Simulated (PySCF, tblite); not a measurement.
# C5H13N: protonation, NMR shifts, part 3 of 4

tblite 0.8.0 and PySCF 2.14.0. Atoms count from 0.

### Step 16. NMR shifts (C₅H₁₄N+): GIAO PBE0/pcSseg-1

Job settings and geometry (Å):

```
{"job": {"kind": "nmr", "xc": "PBE0", "basis": "pcSseg-1", "pop": false}, "charge": 1, "multiplicity": 1}
C      1.546367    -0.870709     0.879350
C      0.665246     0.279712     0.432536
C      1.124551     0.925271    -0.858585
N     -0.790121    -0.186479     0.354687
C     -1.074441    -1.125790    -0.761201
C     -1.756621     0.941331     0.369481
H      2.549810    -0.480528     1.098697
H      1.178178    -1.344710     1.803280
H      1.664039    -1.640466     0.102636
H      0.639907     1.038571     1.230392
H      1.226615     0.197517    -1.676503
H      2.120265     1.357307    -0.687050
H      0.474599     1.749096    -1.185463
H     -1.004310    -0.586181    -1.712342
H     -0.353185    -1.950364    -0.742620
H     -2.090220    -1.521689    -0.639687
H     -2.775852     0.540120     0.430707
H     -1.553764     1.580405     1.237506
H     -1.648212     1.521647    -0.553872
H     -0.937728    -0.712065     1.224024
```

Level: GIAO PBE0/pcSseg-1 NMR shielding, non-relativistic, gas phase.

What it wrote:

```text
coarse grid: 15176 points
cycle   1  E = -253.0486251759  dE =  5.928e-01  |g| = 4.524e-01  |ddm| = 3.528e+00
cycle   2  E = -253.0259918425  dE =  2.263e-02  |g| = 5.861e-01  |ddm| = 8.592e-01
cycle   3  E = -253.0976927846  dE = -7.170e-02  |g| = 5.754e-02  |ddm| = 3.963e-01
cycle   4  E = -253.0982048261  dE = -5.120e-04  |g| = 2.734e-02  |ddm| = 5.146e-02
cycle   5  E = -253.0983681620  dE = -1.633e-04  |g| = 3.670e-03  |ddm| = 1.927e-02
cycle   6  E = -253.0983712675  dE = -3.106e-06  |g| = 5.648e-04  |ddm| = 4.085e-03
final grid: 142240 points
cycle   7  E = -253.1337001602  dE = -7.130e-05  |g| = 9.608e-03  |ddm| = 3.831e-02
cycle   8  E = -253.1336966934  dE =  3.467e-06  |g| = 1.035e-02  |ddm| = 1.485e-02
cycle   9  E = -253.1337237878  dE = -2.709e-05  |g| = 5.747e-04  |ddm| = 7.856e-03
cycle  10  E = -253.1337238513  dE = -6.352e-08  |g| = 2.388e-04  |ddm| = 7.246e-04
cycle  11  E = -253.1337238637  dE = -1.235e-08  |g| = 5.476e-05  |ddm| = 1.854e-04
cycle  12  E = -253.1337238642  dE = -5.537e-10  |g| = 1.772e-05  |ddm| = 4.700e-05
converged SCF energy = -253.1337238642

GIAO shielding tensors (ppm)
atom      isotropic    diamagn.    paramagn.     s11        s22        s33       span
  0 C      163.131     248.809     -85.678    142.994    158.553    187.846     44.852
  1 C      119.309     252.164    -132.855     89.690    105.822    162.416     72.727
  2 C      172.078     249.677     -77.599    162.873    165.654    187.706     24.833
  3 N      183.079     326.904    -143.826    161.832    182.365    205.040     43.208
  4 C      148.250     250.715    -102.465    127.875    131.643    185.233     57.358
  5 C      139.831     249.143    -109.312    105.245    127.810    186.437     81.193
  6 H       29.260      28.504       0.756     24.591     26.523     36.665     12.074
  7 H       30.012      30.116      -0.104     25.469     27.336     37.231     11.762
  8 H       29.633      30.522      -0.889     25.830     28.358     34.711      8.881
  9 H       28.030      34.212      -6.182     24.482     27.300     32.307      7.824
 10 H       30.040      31.057      -1.017     26.076     28.515     35.530      9.454
 11 H       29.549      29.194       0.355     24.825     26.723     37.098     12.274
 12 H       29.774      30.995      -1.220     24.414     28.550     36.359     11.945
 13 H       28.644      31.032      -2.389     24.484     27.411     34.036      9.551
 14 H       28.225      30.967      -2.742     22.741     27.622     34.311     11.570
 15 H       28.483      29.203      -0.719     23.980     26.006     35.464     11.484
 16 H       28.223      28.444      -0.221     23.683     25.761     35.223     11.541
 17 H       28.389      29.648      -1.259     23.905     25.833     35.428     11.523
 18 H       28.129      30.344      -2.215     23.954     27.033     33.402      9.448
 19 H       27.686      35.310      -7.624     22.128     24.525     36.405     14.277
```

Wall time 15 s (1 thread of Arm Neoverse V2, shared host); peak memory 1.1 GiB.

The references, computed at this level on geometries of the same kind, shield at (ppm): $^{1}$H TMS 31.27, $^{13}$C TMS 184.4, $^{15}$N NH3 265.7. Their shielding less the atom's gives the shift. The references are single molecules in the gas phase, so shifts against H2O, NH3, PH3, H3PO4 or CFCl3 are not on the usual liquid scales and can be off by tens of ppm. Atoms listed in one row are averaged.

```
                       atoms                            environment  σ (ppm)  δ (ppm)
                          C1             carbon bonded to 2 C, N, H    119.3     65.1
                      C4, C5                carbon bonded to N, 3 H    144.0     40.4
                      C0, C2                carbon bonded to C, 3 H    167.6     16.8
                         H19   hydrogen on a nitrogen bonded to 3 C    27.69     3.58
                          H9  hydrogen on a carbon bonded to 2 C, N    28.03     3.24
H13, H14, H15, H16, H17, H18       hydrogen on a carbon bonded to N    28.35     2.92
   H6, H7, H8, H10, H11, H12       hydrogen on a carbon bonded to C    29.71     1.56
                          N3              nitrogen bonded to 3 C, H    183.1     82.6
```

### Step 17. Spectra of the species

Job settings and geometry (Å):

```
{"job": {"kind": "pa", "geom": {"xc": "PBE0", "basis": "def2-SVP", "d3": "d3bj", "grid": 1}, "hess": 1, "level": {"xc": "wB97X", "basis": "def2-TZVP", "d3": "d3bj", "solvents": ["ethanol"]}, "spectra": true}, "charge": 0, "multiplicity": 1}
C      0.975540    -0.823807     1.107740
C      0.718875     0.334148     0.138604
C      1.641994     0.257562    -1.071558
N     -0.673322     0.490843    -0.270187
C     -1.265212    -0.637598    -0.939770
C     -1.530197     1.029666     0.750771
H      2.015935    -0.807863     1.466528
H      0.319096    -0.768918     1.989714
H      0.809688    -1.798726     0.622402
H      0.964931     1.270627     0.669755
H      1.531601    -0.695187    -1.613241
H      2.694510     0.331275    -0.759257
H      1.422032     1.077683    -1.770144
H     -2.221726    -0.336118    -1.396297
H     -0.615972    -0.994057    -1.752262
H     -1.480253    -1.503104    -0.273541
H     -2.501432     1.312648     0.313442
H     -1.743807     0.329562     1.590720
H     -1.081377     1.938749     1.180784
```

What it wrote:

```text
nmr CC(C)N(C)C +0: GIAO PBE0/pcSseg-1 NMR shielding, non-relativistic, gas phase
nmr CC(C)[NH+](C)C +1: GIAO PBE0/pcSseg-1 NMR shielding, non-relativistic, gas phase
```

It took 29 s on 1 thread of Arm Neoverse V2, shared host; peak memory 1.1 GiB.

This step only lists the spectra that were run on the species above.

### Step 18. Single point (C5H13N): M06-L/6-311+G**

Geometry: PBE0-D3(BJ)/def2-SVP.

The job, as its differences from that of step 17:

```diff
@@ -1,2 +1,2 @@
-{"job": {"kind": "pa", "geom": {"xc": "PBE0", "basis": "def2-SVP", "d3": "d3bj", "grid": 1}, "hess": 1, "level": {"xc": "wB97X", "basis": "def2-TZVP", "d3": "d3bj", "solvents": ["ethanol"]}, "spectra": true}, "charge": 0, "multiplicity": 1}
+{"job": {"kind": "sp", "xc": "M06-L", "basis": "6-311+G**", "grid": 3, "scf": {"guess": "1e", "max_cycle": 100, "fallback": true}}, "charge": 0, "multiplicity": 1}
 C      0.975540    -0.823807     1.107740
```

What it wrote:

```text
final grid: 212000 points
cycle   1  E = -159.4647812678  dE = -1.470e+01  |g| = 9.679e+00  |ddm| = 9.256e+03
cycle   2  E = -139.3586563325  dE =  2.011e+01  |g| = 1.912e+01  |ddm| = 9.239e+03
cycle   3  E = -198.2773748032  dE = -5.892e+01  |g| = 1.081e+01  |ddm| = 3.966e+01
cycle   4  E = -233.4942524476  dE = -3.522e+01  |g| = 6.795e+00  |ddm| = 7.918e+01
cycle   5  E = -251.6204721857  dE = -1.813e+01  |g| = 2.339e+00  |ddm| = 8.169e+01
cycle   6  E = -252.1320562838  dE = -5.116e-01  |g| = 2.115e+00  |ddm| = 4.963e+00
cycle   7  E = -253.0790921068  dE = -9.470e-01  |g| = 4.379e-01  |ddm| = 3.633e+00
cycle   8  E = -253.1092022814  dE = -3.011e-02  |g| = 2.927e-01  |ddm| = 1.275e+00
cycle   9  E = -253.1250109451  dE = -1.581e-02  |g| = 8.319e-02  |ddm| = 5.803e-01
cycle  10  E = -253.1266731724  dE = -1.662e-03  |g| = 1.736e-02  |ddm| = 1.323e-01
cycle  11  E = -253.1267471401  dE = -7.397e-05  |g| = 9.300e-03  |ddm| = 7.022e-02
cycle  12  E = -253.1267668602  dE = -1.972e-05  |g| = 2.214e-03  |ddm| = 1.990e-02
cycle  13  E = -253.1267679974  dE = -1.137e-06  |g| = 5.650e-04  |ddm| = 8.915e-03
cycle  14  E = -253.1267680846  dE = -8.723e-08  |g| = 9.713e-05  |ddm| = 2.218e-03
cycle  15  E = -253.1267680871  dE = -2.471e-09  |g| = 2.733e-05  |ddm| = 6.293e-04
converged SCF energy = -253.1267680871
```

Wall time 55 s (1 thread of Arm Neoverse V2, shared host); peak memory 0.76 GiB.

### Step 19. Single point (C₅H₁₄N+): M06-L/6-311+G**

Geometry: PBE0-D3(BJ)/def2-SVP.

Job settings and geometry (Å):

```
{"job": {"kind": "sp", "xc": "M06-L", "basis": "6-311+G**", "grid": 3, "scf": {"guess": "1e", "max_cycle": 100, "fallback": true}}, "charge": 1, "multiplicity": 1}
C      1.546367    -0.870709     0.879350
C      0.665246     0.279712     0.432536
C      1.124551     0.925271    -0.858585
N     -0.790121    -0.186479     0.354687
C     -1.074441    -1.125790    -0.761201
C     -1.756621     0.941331     0.369481
H      2.549810    -0.480528     1.098697
H      1.178178    -1.344710     1.803280
H      1.664039    -1.640466     0.102636
H      0.639907     1.038571     1.230392
H      1.226615     0.197517    -1.676503
H      2.120265     1.357307    -0.687050
H      0.474599     1.749096    -1.185463
H     -1.004310    -0.586181    -1.712342
H     -0.353185    -1.950364    -0.742620
H     -2.090220    -1.521689    -0.639687
H     -2.775852     0.540120     0.430707
H     -1.553764     1.580405     1.237506
H     -1.648212     1.521647    -0.553872
H     -0.937728    -0.712065     1.224024
```

What it wrote:

```text
final grid: 221808 points
cycle   1  E = -178.0274020670  dE = -2.618e+01  |g| = 9.442e+00  |ddm| = 6.837e+03
cycle   2  E = -150.0099460905  dE =  2.802e+01  |g| = 2.002e+01  |ddm| = 6.837e+03
cycle   3  E = -207.5654948163  dE = -5.756e+01  |g| = 1.089e+01  |ddm| = 2.800e+01
cycle   4  E = -236.9216573606  dE = -2.936e+01  |g| = 6.357e+00  |ddm| = 2.422e+01
cycle   5  E = -243.0339843536  dE = -6.112e+00  |g| = 4.950e+00  |ddm| = 1.829e+01
cycle   6  E = -250.9600844344  dE = -7.926e+00  |g| = 3.151e+00  |ddm| = 2.720e+01
cycle   7  E = -253.3256966612  dE = -2.366e+00  |g| = 8.991e-01  |ddm| = 2.492e+01
cycle   8  E = -253.4257312679  dE = -1.000e-01  |g| = 6.253e-01  |ddm| = 2.565e+00
cycle   9  E = -253.4995292866  dE = -7.380e-02  |g| = 1.903e-01  |ddm| = 7.518e-01
cycle  10  E = -253.5067750305  dE = -7.246e-03  |g| = 4.321e-02  |ddm| = 4.798e-01
cycle  11  E = -253.5072066662  dE = -4.316e-04  |g| = 1.528e-02  |ddm| = 1.167e-01
cycle  12  E = -253.5072593884  dE = -5.272e-05  |g| = 7.244e-03  |ddm| = 4.543e-02
cycle  13  E = -253.5072724768  dE = -1.309e-05  |g| = 1.007e-03  |ddm| = 1.376e-02
cycle  14  E = -253.5072727166  dE = -2.399e-07  |g| = 4.054e-04  |ddm| = 4.390e-03
cycle  15  E = -253.5072727517  dE = -3.511e-08  |g| = 1.596e-04  |ddm| = 8.794e-04
cycle  16  E = -253.5072727571  dE = -5.366e-09  |g| = 5.599e-05  |ddm| = 3.215e-04
converged SCF energy = -253.5072727571
```

Wall time 64 s (1 thread of Arm Neoverse V2, shared host); peak memory 0.75 GiB.

### Step 20. Single point (C₅H₁₃N): M06-L/6-311+G** in chloroform

Geometry: PBE0-D3(BJ)/def2-SVP.

Job settings and geometry (Å):

```
{"job": {"kind": "sp", "xc": "M06-L", "basis": "6-311+G**", "grid": 3, "solvent": "chloroform", "scf": {"guess": "1e", "max_cycle": 100, "fallback": true}}, "charge": 0, "multiplicity": 1}
C      0.975540    -0.823807     1.107740
C      0.718875     0.334148     0.138604
C      1.641994     0.257562    -1.071558
N     -0.673322     0.490843    -0.270187
C     -1.265212    -0.637598    -0.939770
C     -1.530197     1.029666     0.750771
H      2.015935    -0.807863     1.466528
H      0.319096    -0.768918     1.989714
H      0.809688    -1.798726     0.622402
H      0.964931     1.270627     0.669755
H      1.531601    -0.695187    -1.613241
H      2.694510     0.331275    -0.759257
H      1.422032     1.077683    -1.770144
H     -2.221726    -0.336118    -1.396297
H     -0.615972    -0.994057    -1.752262
H     -1.480253    -1.503104    -0.273541
H     -2.501432     1.312648     0.313442
H     -1.743807     0.329562     1.590720
H     -1.081377     1.938749     1.180784
```

What it wrote:

```text
final grid: 212000 points
cycle   1  E = -194.3408502864  dE = -4.761e+01  |g| = 8.186e+00  |ddm| = 2.087e+03
cycle   2  E = -167.9117484231  dE =  2.643e+01  |g| = 1.646e+01  |ddm| = 2.086e+03
cycle   3  E = -207.7819014980  dE = -3.987e+01  |g| = 1.138e+01  |ddm| = 3.743e+01
cycle   4  E = -225.8425408737  dE = -1.806e+01  |g| = 8.967e+00  |ddm| = 2.639e+01
cycle   5  E = -235.5235818571  dE = -9.681e+00  |g| = 7.008e+00  |ddm| = 1.855e+01
cycle   6  E = -250.5653712050  dE = -1.504e+01  |g| = 2.980e+00  |ddm| = 1.059e+01
cycle   7  E = -249.4942361486  dE =  1.071e+00  |g| = 3.446e+00  |ddm| = 1.143e+01
cycle   8  E = -252.9264612384  dE = -3.432e+00  |g| = 8.611e-01  |ddm| = 1.202e+01
cycle   9  E = -253.0460765648  dE = -1.196e-01  |g| = 6.034e-01  |ddm| = 3.007e+00
cycle  10  E = -253.1252349670  dE = -7.916e-02  |g| = 1.205e-01  |ddm| = 8.871e-01
cycle  11  E = -253.1287931005  dE = -3.558e-03  |g| = 2.422e-02  |ddm| = 3.055e-01
cycle  12  E = -253.1289322858  dE = -1.392e-04  |g| = 8.543e-03  |ddm| = 6.823e-02
cycle  13  E = -253.1289444846  dE = -1.220e-05  |g| = 4.812e-03  |ddm| = 2.087e-02
cycle  14  E = -253.1289499865  dE = -5.502e-06  |g| = 6.531e-04  |ddm| = 1.083e-02
cycle  15  E = -253.1289500673  dE = -8.075e-08  |g| = 3.273e-04  |ddm| = 3.386e-03
cycle  16  E = -253.1289500881  dE = -2.085e-08  |g| = 9.942e-05  |ddm| = 8.193e-04
cycle  17  E = -253.1289500902  dE = -2.023e-09  |g| = 3.028e-05  |ddm| = 3.675e-04
converged SCF energy = -253.1289500902
```

Run time: 47 s. Hardware: 1 thread of Arm Neoverse V2, shared host; peak memory 1.2 GiB.

### Step 21. Single point (C5H14N+): M06-L/6-311+G** in chloroform

Geometry: PBE0-D3(BJ)/def2-SVP.

Job settings and geometry (Å):

```
{"job": {"kind": "sp", "xc": "M06-L", "basis": "6-311+G**", "grid": 3, "solvent": "chloroform", "scf": {"guess": "1e", "max_cycle": 100, "fallback": true}}, "charge": 1, "multiplicity": 1}
C      1.546367    -0.870709     0.879350
C      0.665246     0.279712     0.432536
C      1.124551     0.925271    -0.858585
N     -0.790121    -0.186479     0.354687
C     -1.074441    -1.125790    -0.761201
C     -1.756621     0.941331     0.369481
H      2.549810    -0.480528     1.098697
H      1.178178    -1.344710     1.803280
H      1.664039    -1.640466     0.102636
H      0.639907     1.038571     1.230392
H      1.226615     0.197517    -1.676503
H      2.120265     1.357307    -0.687050
H      0.474599     1.749096    -1.185463
H     -1.004310    -0.586181    -1.712342
H     -0.353185    -1.950364    -0.742620
H     -2.090220    -1.521689    -0.639687
H     -2.775852     0.540120     0.430707
H     -1.553764     1.580405     1.237506
H     -1.648212     1.521647    -0.553872
H     -0.937728    -0.712065     1.224024
```

What it wrote:

```text
final grid: 221808 points
cycle   1  E = -200.1562277994  dE = -4.721e+01  |g| = 8.111e+00  |ddm| = 2.691e+03
cycle   2  E = -159.2472349915  dE =  4.091e+01  |g| = 1.994e+01  |ddm| = 2.692e+03
cycle   3  E = -213.0033856350  dE = -5.376e+01  |g| = 1.118e+01  |ddm| = 1.769e+01
cycle   4  E = -234.2502254165  dE = -2.125e+01  |g| = 7.891e+00  |ddm| = 1.152e+01
cycle   5  E = -248.2902816307  dE = -1.404e+01  |g| = 4.413e+00  |ddm| = 9.280e+00
cycle   6  E = -248.1326159619  dE =  1.577e-01  |g| = 3.921e+00  |ddm| = 7.952e+00
cycle   7  E = -253.1667699573  dE = -5.034e+00  |g| = 1.225e+00  |ddm| = 7.830e+00
cycle   8  E = -253.4607631835  dE = -2.940e-01  |g| = 6.996e-01  |ddm| = 5.758e+00
cycle   9  E = -253.5638364539  dE = -1.031e-01  |g| = 2.521e-01  |ddm| = 1.194e+00
cycle  10  E = -253.5783179487  dE = -1.448e-02  |g| = 5.904e-02  |ddm| = 4.914e-01
cycle  11  E = -253.5788684559  dE = -5.505e-04  |g| = 2.967e-02  |ddm| = 1.382e-01
cycle  12  E = -253.5790499113  dE = -1.815e-04  |g| = 5.559e-03  |ddm| = 3.946e-02
cycle  13  E = -253.5790563380  dE = -6.427e-06  |g| = 1.701e-03  |ddm| = 2.229e-02
cycle  14  E = -253.5790569539  dE = -6.160e-07  |g| = 7.121e-04  |ddm| = 6.271e-03
cycle  15  E = -253.5790570699  dE = -1.160e-07  |g| = 2.056e-04  |ddm| = 2.267e-03
cycle  16  E = -253.5790570806  dE = -1.066e-08  |g| = 2.567e-05  |ddm| = 6.865e-04
cycle  17  E = -253.5790570807  dE = -1.137e-10  |g| = 1.570e-05  |ddm| = 1.881e-04
converged SCF energy = -253.5790570807
```

Run time: 51 s. Hardware: 1 thread of Arm Neoverse V2, shared host; peak memory 1.2 GiB.

### Step 22. Protonation: M06-L/6-311+G**

This step combines the energies above: geometries from PBE0-D3(BJ)/def2-SVP, zero-point and thermal terms from PBE0-D3(BJ)/def2-SVP.

Job settings and geometry (Å):

```
{"job": {"kind": "pa", "geom": {"xc": "PBE0", "basis": "def2-SVP", "d3": "d3bj", "grid": 1}, "hess": 1, "level": {"xc": "M06-L", "basis": "6-311+G**", "grid": 3, "scf": {"guess": "1e", "max_cycle": 100, "fallback": true}, "solvents": ["chloroform"]}}, "charge": 0, "multiplicity": 1}
C      0.975540    -0.823807     1.107740
C      0.718875     0.334148     0.138604
C      1.641994     0.257562    -1.071558
N     -0.673322     0.490843    -0.270187
C     -1.265212    -0.637598    -0.939770
C     -1.530197     1.029666     0.750771
H      2.015935    -0.807863     1.466528
H      0.319096    -0.768918     1.989714
H      0.809688    -1.798726     0.622402
H      0.964931     1.270627     0.669755
H      1.531601    -0.695187    -1.613241
H      2.694510     0.331275    -0.759257
H      1.422032     1.077683    -1.770144
H     -2.221726    -0.336118    -1.396297
H     -0.615972    -0.994057    -1.752262
H     -1.480253    -1.503104    -0.273541
H     -2.501432     1.312648     0.313442
H     -1.743807     0.329562     1.590720
H     -1.081377     1.938749     1.180784
```

Output (the driver's rows laid out field by field):

```text
protonation site by site, M06-L/6-311+G** // PBE0-D3(BJ)/def2-SVP

row 1
  formula                 C5H14N
  charge                  1
  multiplicity            1
  smiles                  CC(C)[NH+](C)C
  kept                    yes
  pieces                  1
  point_group             C1
  atom                    3
  element                 N
  electronic              999.01
  enthalpy                963.44
  free_energy             930.94
  solution                chloroform 1113.68
  share_gas               1.0
  share_solution          chloroform 1.0
```

Run time: 3.6 min. Hardware: 1 thread of Arm Neoverse V2, shared host; peak memory 1.2 GiB.

Energy given off on adding a proton (kJ/mol, gas phase, 298 K for the thermal columns):

```
site         product  electronic  enthalpy  free energy
  N3  CC(C)[NH+](C)C       999.0     963.4        930.9
```

Free energies in a continuum (kJ/mol, same sign; the bare proton is left unsolvated, so these are no solution acidities or basicities): chloroform: N3 1113.7.

### Step 23. Single point (C5H13N): LDA/aug-cc-pVDZ

Geometry: PBE0-D3(BJ)/def2-SVP.

The job, as its differences from that of step 22:

```diff
@@ -1,2 +1,2 @@
-{"job": {"kind": "pa", "geom": {"xc": "PBE0", "basis": "def2-SVP", "d3": "d3bj", "grid": 1}, "hess": 1, "level": {"xc": "M06-L", "basis": "6-311+G**", "grid": 3, "scf": {"guess": "1e", "max_cycle": 100, "fallback": true}, "solvents": ["chloroform"]}}, "charge": 0, "multiplicity": 1}
+{"job": {"kind": "sp", "xc": "LDA", "basis": "aug-cc-pVDZ", "grid": 3}, "charge": 0, "multiplicity": 1}
 C      0.975540    -0.823807     1.107740
```

What it wrote:

```text
coarse grid: 14552 points
cycle   1  E = -250.6366395313  dE =  2.501e-01  |g| = 6.621e-01  |ddm| = 1.574e+01
cycle   2  E = -250.3989437465  dE =  2.377e-01  |g| = 1.136e+00  |ddm| = 4.665e+00
cycle   3  E = -250.7548561233  dE = -3.559e-01  |g| = 1.790e-01  |ddm| = 3.262e+00
cycle   4  E = -250.7615964403  dE = -6.740e-03  |g| = 4.752e-02  |ddm| = 4.519e-01
cycle   5  E = -250.7620314802  dE = -4.350e-04  |g| = 1.345e-02  |ddm| = 1.240e-01
cycle   6  E = -250.7620672246  dE = -3.574e-05  |g| = 5.609e-03  |ddm| = 6.097e-02
cycle   7  E = -250.7620745568  dE = -7.332e-06  |g| = 8.972e-04  |ddm| = 2.039e-02
final grid: 212000 points
cycle   8  E = -250.7774436711  dE = -8.039e-05  |g| = 5.277e-03  |ddm| = 5.597e-01
cycle   9  E = -250.7774343919  dE =  9.279e-06  |g| = 8.041e-03  |ddm| = 4.379e-02
cycle  10  E = -250.7774506629  dE = -1.627e-05  |g| = 5.003e-04  |ddm| = 2.087e-02
cycle  11  E = -250.7774507182  dE = -5.535e-08  |g| = 1.906e-04  |ddm| = 1.454e-03
cycle  12  E = -250.7774507261  dE = -7.847e-09  |g| = 5.606e-05  |ddm| = 6.875e-04
converged SCF energy = -250.7774507261
```

Wall time 24 s (1 thread of Arm Neoverse V2, shared host); peak memory 0.63 GiB.

[end of part 3 of 4]
